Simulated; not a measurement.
**doublet N2O+: levels of theory compared**

Wanted: a comparison of 3 runs (UBHLYP/STO-3G, UBLYP/STO-3G, UCCSD/STO-3G) of doublet N2O+. 

The results are computed with an electronic-structure code.

## Step 1: The molecule

N2O+: 3 atoms, total charge +1, spin state doublet. As SMILES of the parent species, `N#[N+][O-]`. The shape is that of a PBE0-D4/def2-TZVP optimisation. That shape belongs to the parent species and isn't relaxed for this state.

Bond lengths: N1–N2 1.118 Å, N2–O3 1.174 Å. Angles: N1–N2–O3 180.0°.

## Step 2: A single-point energy at UBHLYP/STO-3G (run 1)

Contents of in.yaml:

```yaml
crystal:
  periodic: [false, false, false]
  atoms:
    - symbol: N
      position_ang: [-0.511700, 1.001300, -0.167900]
    - symbol: N
      position_ang: [-0.008400, 0.016500, -0.002800]
    - symbol: O
      position_ang: [0.520100, -1.017800, 0.170700]
basis:
  gaussian:
    orbitals: STO-3G
total_charge: 1
magnetization:
  spin_polarized: true
  initial_magnetization: 1
hamiltonian:
  xc: {name: BHLYP}
accuracy: high
```

Started as:

```console
dft run in.yaml --threads 1 --pin off --max-ram 2610MiB --events-out events.jsonl --progress --plain --runs-dir runs
```

Standard output:

```text
Warning: RAYON_NUM_THREADS=1 ignored (pool sized by the plan → 1); use --threads N
Functional definition: BHLYP
  name "BHLYP"
  parameter a = 0.5
  exchange = (1 - a)*b88_x + a*exact_x
  correlation = lyp_c
252 factors; integrals over basis functions are off by at most 2.3e-8 eV
mean field evaluation 1: about -4940.6914 eV, gradient 1.6e1 eV
mean field evaluation 2: about -4940.9533 eV, gradient 1.6e1 eV
mean field evaluation 4: about -4942.1796 eV, gradient 2.5e0 eV
mean field evaluation 8: about -4942.2459 eV, gradient 4.4e-2 eV
mean field evaluation 16: about -4942.2460 eV, gradient 3.8e-5 eV
mean field evaluation 32: about -4942.2460 eV, gradient 5.5e-6 eV
mean field evaluation 64: about -4942.2460 eV, gradient 1.5e-4 eV
mean field -4942.24604838 eV, -181.6241923033 hartree, gradient 1.3e-8 eV, S^2 0.788661; 3 other end points of the search recorded, 0 dependent functions left out
reference -4942.24605967 eV, -181.6241927180 hartree; 11, 10 occupied and 4, 5 virtual orbitals, 252 factors
Total energy: -4942.24605967 eV, -181.6241927180 hartree
```

Run time: 32 s. Hardware: 1 thread of Intel Xeon Platinum 8375C at 2.90GHz (Ice Lake), shared host; peak memory 0.12 GiB.

## Step 3: A single-point energy at UBLYP/STO-3G (run 2)

Contents of run.yaml:

```yaml
crystal:
  periodic: [false, false, false]
  atoms:
    - {symbol: "N", position_ang: [-0.511700, 1.001300, -0.167900]}
    - {symbol: N, position_ang: [-0.008400, 0.016500, -0.002800]}
    - {symbol: O, position_ang: [0.520100, -1.017800, 0.170700]}
basis:
  gaussian:
    orbitals: STO-3G
total_charge: 1
magnetization:
  spin_polarized: true
  initial_magnetization: 1
hamiltonian:
  xc: {name: BLYP}
accuracy: high
```

Started as:

```console
dft run run.yaml --threads 1 --pin off --max-ram 2610MiB --events-out events.jsonl --progress --plain --runs-dir runs
```

Standard output:

```text
Warning: RAYON_NUM_THREADS=1 ignored (pool sized by the plan → 1); use --threads N
Functional definition: BLYP
  name "BLYP"
  parameter beta = 0.0042
  parameter a = 0.04918
  parameter b = 0.132
  parameter c = 0.2533
  parameter d = 0.349
  exchange = b88_x(beta = beta)
  correlation = lyp_c(a = a, b = b, c = c, d = d)
252 factors; integrals over basis functions are off by at most 2.3e-8 eV
mean field evaluation 1: about -4942.6695 eV, gradient 1.1e1 eV
mean field evaluation 2: about -4941.2294 eV, gradient 2.1e1 eV
mean field evaluation 4: about -4943.3168 eV, gradient 2.8e0 eV
mean field evaluation 8: about -4943.3080 eV, gradient 1.6e-2 eV
mean field evaluation 16: about -4943.3080 eV, gradient 5.2e-7 eV
mean field evaluation 32: about -4943.3080 eV, gradient 3.7e-2 eV
mean field evaluation 64: about -4943.3080 eV, gradient 3.6e-8 eV
mean field -4943.30803087 eV, -181.6632194399 hartree, gradient 2.0e-9 eV, S^2 0.756948; 8 other end points of the search recorded, 0 dependent functions left out
reference -4943.30805334 eV, -181.6632202657 hartree; 11, 10 occupied and 4, 5 virtual orbitals, 252 factors
Total energy: -4943.30805334 eV, -181.6632202657 hartree
```

Run time: 21 s. Hardware: 1 thread of Intel Xeon Platinum 8375C at 2.90GHz (Ice Lake), shared host; peak memory 0.12 GiB.

## Step 4: The energy at UCCSD/STO-3G (run 3)

Contents of job.yaml:

```yaml
crystal:
  periodic: [false, false, false]
  atoms:
    - {symbol: N, position_ang: [-0.511700, 1.001300, -0.167900]}
    - {symbol: "N", position_ang: [-0.008400, 0.016500, -0.002800]}
    - {symbol: O, position_ang: [0.520100, -1.017800, 0.170700]}
basis:
  gaussian: {orbitals: STO-3G}
magnetization: {spin_polarized: true, initial_magnetization: 1}
total_charge: 1
correlation: {method: ccsd, frozen_orbitals: {"N": 1, O: 1}}
scf: {omitted_lower_state_checks: [cluster_reference, increment]}
accuracy: high
```

Started as:

```console
dft run job.yaml --threads 1 --pin off --max-ram 2610MiB --events-out events.jsonl --progress --plain --runs-dir runs
```

Standard output, shortened:

```text
Warning: RAYON_NUM_THREADS=1 ignored (pool sized by the plan → 1); use --threads N
Functional definition: HF
  name "HF"
[...]
252 factors; integrals over basis functions are off by at most 2.3e-8 eV
[...]
mean field -4921.71354375 eV, -180.8696366755 hartree, gradient 4.1e-8 eV, S^2 0.980911; 4 other end points of the search recorded, 0 dependent functions left out
3 core orbitals not correlated: weight in the atoms' cores, before any rotation towards them, 1.000 or more for the frozen orbitals, at most 0.000 for the correlated occupied ones
reference -4921.71354375 eV, -180.8696366755 hartree; 8, 7 occupied and 4, 5 virtual orbitals, 252 factors
second order -4.23846864 eV of doubles, -0.00000000 eV of singles
cycle   1  -4.49458247 eV  change   -2.6e-1 eV  update   1.1e-1
[...]
cycle  26  -5.26047611 eV  change   9.2e-10 eV  update  7.7e-10
Total energy: -4926.97401986 eV, -181.0629556070 hartree
Checks for a lower state left out: cluster_reference, increment
```

Run time: 0.71 s. Hardware: 1 thread of Intel Xeon Platinum 8375C at 2.90GHz (Ice Lake), shared host.

## Step 5: The series

```
run          level  frozen core orbitals  energy (Eh)   ⟨S²⟩  wall time
  1  UBHLYP/STO-3G                     –  -181.624193  0.789       32 s
  2   UBLYP/STO-3G                     –  -181.663220  0.757       21 s
  3   UCCSD/STO-3G                     3  -181.062956  0.981     0.71 s
```

## Step 6: Outcome

| quantity | value |
| --- | --- |
| run 3: total energy | -181.06296 Eh |
| run 3: correlation energy (3 core orbitals frozen) | -193.3 mEh |
| run 3: ⟨S²⟩ of the reference determinant | 0.981 |
| run 3: T1 diagnostic | 0.045 |

In words: Totals of different functionals can't be ranked against each other. In run 3 the T1 diagnostic is large, so a single reference may not serve. In runs 1, 2, 3 the basis is minimal, so dipoles, gaps and forces are rough. Spin contamination of the reference: run 3 ⟨S²⟩ = 0.98. All runs together took 53 s, the longest 32 s.
